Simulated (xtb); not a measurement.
# One shape, several levels: singlet C4H7O+

Aim: a comparison of 3 runs (GFN2-xTB, GFN0-xTB, GFN1-xTB) of singlet C4H7O+. 

The calculation is run with xtb 6.7.1.

8 further runs of the same task are left out: 8 set aside as unsound or not needed.

## Step 1: The structure to begin with

The species is C4H7O+ (12 atoms), meant as a singlet with charge +1. As SMILES of the parent species, `C=CCC[O]`. The coordinates come from a GFN2-xTB relaxation. This is one conformer, not always the lowest. That shape belongs to the parent species and isn't relaxed for this state.

Bond lengths: C1–C2 1.326 Å, C2–C3 1.483 Å, C3–C4 1.583 Å, C4–O5 1.302 Å, C1–H6 1.076 Å, C1–H7 1.078 Å, C2–H8 1.081 Å, C3–H9 1.089 Å, C3–H10 1.089 Å, C4–H11 1.113 Å, C4–H12 1.115 Å. Some angles: C1–C2–C3 123.7°, C2–C3–C4 106.4°, C3–C4–O5 114.8°, C1–C2–H8 120.9°, C3–C2–H8 115.3°, C2–C1–H6 121.9°, C2–C1–H7 121.7°, C2–C3–H9 111.5°, C2–C3–H10 111.4°, C4–C3–H9 107.7°.

## Step 2: Energy and gradient at GFN2-xTB (run 1)

Input file xcontrol:

```
$chrg 1
$spin 0
$end
```

Input file geom.xyz:

```xyz
12
start
C     -0.891220     1.470050     0.844590
C     -0.648040     0.171250     0.733640
C      0.657940    -0.388970     0.308850
C      0.477070    -0.855360    -1.193300
O     -0.172070    -1.973810    -1.342820
H     -1.850260     1.843710     1.159910
H     -0.130790     2.208160     0.645720
H     -1.430150    -0.556170     0.901130
H      0.926460    -1.265230     0.896630
H      1.446550     0.361090     0.357680
H      0.080130    -0.010270    -1.798310
H      1.534370    -1.004430    -1.513720
```

On the command line:

```bash
$ xtb -I xcontrol --grad --parallel 1 -- geom.xyz > xtb.out 2> xtb.err
```

The log of the run:

```text
* xtb version 6.7.1
[...]
          :  # basis functions                  27          :
[...]
          :  # electrons                        28          :
[...]
          :  Hamiltonian                  GFN2-xTB          :
[...]
          :  net charge                          1          :
          :  unpaired electrons                  0          :
[...]
   *** convergence criteria satisfied after 15 iterations ***
[...]
         ::                     SUMMARY                     ::
         :::::::::::::::::::::::::::::::::::::::::::::::::::::
         :: total energy             -15.560583098448 Eh    ::
         :: gradient norm              0.074360551952 Eh/a0 ::
         :: HOMO-LUMO gap              0.222086971806 eV    ::
         ::.................................................::
         :: SCC energy               -15.773192996463 Eh    ::
         :: -> isotropic ES            0.116700446289 Eh    ::
         :: -> anisotropic ES         -0.012889751253 Eh    ::
         :: -> anisotropic XC          0.010493574580 Eh    ::
         :: -> dispersion             -0.004744949195 Eh    ::
         :: repulsion energy           0.212609898015 Eh    ::
         :: add. restraining           0.000000000000 Eh    ::
         :: total charge               1.000000000000 e     ::
         :::::::::::::::::::::::::::::::::::::::::::::::::::::
[...]
        14        1.9731           -0.6301475             -17.1472 (HOMO)
        15        0.0269           -0.6219859             -16.9251 (LUMO)
[...]
     #   Z          covCN         q      C6AA      α(0)
     1   6 C        2.838    -0.025    28.618     8.767
     2   6 C        2.892     0.027    27.388     8.580
     3   6 C        3.800    -0.058    21.622     6.620
     4   6 C        3.672     0.121    18.830     6.219
     5   8 O        0.855    -0.165    17.513     5.611
     6   1 H        0.926     0.157     1.347     1.815
     7   1 H        0.926     0.137     1.481     1.903
     8   1 H        0.926     0.134     1.502     1.917
     9   1 H        0.925     0.143     1.440     1.877
    10   1 H        0.925     0.117     1.635     1.999
    11   1 H        0.921     0.121     1.604     1.981
    12   1 H        0.921     0.290     0.738     1.343
[...]
     #   Z sym  total        # sym  WBO       # sym  WBO       # sym  WBO
 ---------------------------------------------------------------------------
     1   6 C    3.903 --     2 C    1.708     7 H    0.945     6 H    0.932
                             5 O    0.186
     2   6 C    3.950 --     1 C    1.708     3 C    1.051     8 H    0.933
                             5 O    0.151
     3   6 C    3.929 --     2 C    1.051    10 H    0.964     9 H    0.949
                             4 C    0.763
     4   6 C    3.930 --     5 O    1.478    11 H    0.907     3 C    0.763
                            12 H    0.687
     5   8 O    2.070 --     4 C    1.478     1 C    0.186     2 C    0.151
     6   1 H    0.975 --     1 C    0.932
     7   1 H    0.981 --     1 C    0.945
     8   1 H    0.982 --     2 C    0.933
     9   1 H    0.978 --     3 C    0.949
[...]
molecular dipole:
                 x           y           z       tot (Debye)
 q only:        0.585       0.566      -0.070
   full:        0.714       0.675      -0.123       2.517
molecular quadrupole (traceless):
[...]
          | TOTAL ENERGY              -15.560583098448 Eh   |
          | GRADIENT NORM               0.074360551952 Eh/α |
          | HOMO-LUMO GAP               0.222086971806 eV   |
           -------------------------------------------------
[...]
```

Standard error:

```text
normal termination of xtb
```

Run time: 0.042 s. Hardware: 1 thread of Intel Xeon Platinum 8488C (Sapphire Rapids), shared host.

## Step 3: Energy and forces at GFN0-xTB (run 2)

Input file .CHRG:

```
1
```

Input file .UHF:

```
0
```

Changes to geom.xyz since step 2:

```diff
@@ -1,3 +1,3 @@
 12
-start
+
 C     -0.891220     1.470050     0.844590
```

On the command line:

```bash
$ xtb geom.xyz --grad --json --gfn 0 -P 1 > xtb.out
```

The log of the run (excerpt; [...] marks lines left out):

```text
* xtb version 6.7.1
[...]
          :  # basis functions                  34          :
[...]
          :  # electrons                        28          :
[...]
 Zeroth order Hamiltonian       ...        0 min,  0.000 sec ( 11.697%)
[...]
         ::                     SUMMARY                     ::
         :::::::::::::::::::::::::::::::::::::::::::::::::::::
         :: total energy             -13.752459545789 Eh    ::
         :: gradient norm              0.074001897324 Eh/a0 ::
         :: HOMO-LUMO gap              0.171706719083 eV    ::
         ::.................................................::
         :: H0 energy                -15.299858154047 Eh    ::
         :: repulsion energy           0.221969551973 Eh    ::
         :: electrostat energy         1.340680571104 Eh    ::
         :: -> Gsolv                   0.000000000000 Eh    ::
         ::    -> Gsasa                0.000000000000 Eh    ::
         ::    -> Gshift               0.000000000000 Eh    ::
         :: dispersion energy         -0.002364101438 Eh    ::
         :: short-range corr.         -0.012887413380 Eh    ::
         :: add. restraining           0.000000000000 Eh    ::
         :: total charge               1.000000000000 e     ::
         :::::::::::::::::::::::::::::::::::::::::::::::::::::
[...]
        14        1.9303           -0.4099389             -11.1550 (HOMO)
        15        0.0697           -0.4036288             -10.9833 (LUMO)
[...]
          | TOTAL ENERGY              -13.752459545789 Eh   |
          | GRADIENT NORM               0.074001897324 Eh/α |
          | HOMO-LUMO GAP               0.171706719083 eV   |
           -------------------------------------------------
[...]
```

Standard error:

```text
normal termination of xtb
```

Run time: 0.035 s. Hardware: 1 thread of Intel Xeon Platinum 8488C (Sapphire Rapids), shared host.

## Step 4: Energy and gradient at GFN1-xTB (run 3)

Input file input.inp:

```
$chrg 1
$spin 0
$end
```

Input file struc.xyz:

```xyz
12
C4H7O
C     -0.891220     1.470050     0.844590
C     -0.648040     0.171250     0.733640
C      0.657940    -0.388970     0.308850
C      0.477070    -0.855360    -1.193300
O     -0.172070    -1.973810    -1.342820
H     -1.850260     1.843710     1.159910
H     -0.130790     2.208160     0.645720
H     -1.430150    -0.556170     0.901130
H      0.926460    -1.265230     0.896630
H      1.446550     0.361090     0.357680
H      0.080130    -0.010270    -1.798310
H      1.534370    -1.004430    -1.513720
```

On the command line:

```bash
$ xtb struc.xyz --gfn 1 --grad --json --input input.inp | tee run.log
```

The log of the run:

```text
* xtb version 6.7.1
[...]
          :  # basis functions                  34          :
[...]
          :  # electrons                        28          :
[...]
          :  Hamiltonian                  GFN1-xTB          :
[...]
          :  net charge                          1          :
          :  unpaired electrons                  0          :
[...]
   *** convergence criteria satisfied after 16 iterations ***
[...]
         ::                     SUMMARY                     ::
         :::::::::::::::::::::::::::::::::::::::::::::::::::::
         :: total energy             -16.248592928161 Eh    ::
         :: gradient norm              0.106045887077 Eh/a0 ::
         :: HOMO-LUMO gap              0.240395014447 eV    ::
         ::.................................................::
         :: SCC energy               -16.453556470771 Eh    ::
         :: -> electrostatic           0.158615691015 Eh    ::
         :: repulsion energy           0.208597963734 Eh    ::
         :: dispersion energy         -0.003634421124 Eh    ::
         :: halogen bond corr.         0.000000000000 Eh    ::
         :: add. restraining           0.000000000000 Eh    ::
         :: total charge               1.000000000000 e     ::
         :::::::::::::::::::::::::::::::::::::::::::::::::::::
[...]
        14        1.9810           -0.6766803             -18.4134 (HOMO)
        15        0.0190           -0.6678459             -18.1730 (LUMO)
[...]
     #   Z sym  total        # sym  WBO       # sym  WBO       # sym  WBO
 ---------------------------------------------------------------------------
     1   6 C    3.888 --     2 C    1.627     7 H    0.965     6 H    0.954
                             5 O    0.191
     2   6 C    3.945 --     1 C    1.627     3 C    1.101     8 H    0.951
                             5 O    0.146
     3   6 C    3.923 --     2 C    1.101    10 H    0.972     9 H    0.952
                             4 C    0.672
     4   6 C    3.888 --     5 O    1.459    11 H    0.941    12 H    0.710
                             3 C    0.672
     5   8 O    2.037 --     4 C    1.459     1 C    0.191     2 C    0.146
     6   1 H    0.986 --     1 C    0.954
     7   1 H    0.991 --     1 C    0.965
     8   1 H    0.986 --     2 C    0.951
     9   1 H    0.990 --     3 C    0.952
[...]
          | TOTAL ENERGY              -16.248592928161 Eh   |
          | GRADIENT NORM               0.106045887077 Eh/α |
          | HOMO-LUMO GAP               0.240395014447 eV   |
           -------------------------------------------------
[...]
```

Standard error:

```text
normal termination of xtb
```

Run time: 0.035 s. Hardware: 1 thread of Intel Xeon Platinum 8488C (Sapphire Rapids), shared host.

## Step 5: All runs side by side

| run | level | energy (Eh) | HOMO energy (eV) | LUMO energy (eV) | HOMO–LUMO gap (eV) | wall time |
| --- | --- | --- | --- | --- | --- | --- |
| 1 | GFN2-xTB | -15.560583 | -17.15 | -16.93 | 0.22 | 0.042 s |
| 2 | GFN0-xTB | -13.752460 | -11.15 | -10.98 | 0.17 | 0.035 s |
| 3 | GFN1-xTB | -16.248593 | -18.41 | -18.17 | 0.24 | 0.035 s |

## Step 6: Outcome

| quantity | value |
| --- | --- |
| run 3: total energy | -16.24859 Eh |
| run 3: HOMO energy | -18.41 eV |
| run 3: LUMO energy | -18.17 eV |
| run 3: HOMO–LUMO gap | 0.24 eV |
| run 3: dispersion energy | -9.54 kJ/mol |
| run 3: largest force on an atom | 3.506 eV/Å |

In words: The HOMO–LUMO gap runs from 0.17 eV (GFN0-xTB) to 0.24 eV (GFN1-xTB). Force-field and semi-empirical energies have zeros of their own, so their totals don't compare. All runs together took 0.11 s, the longest 0.042 s.
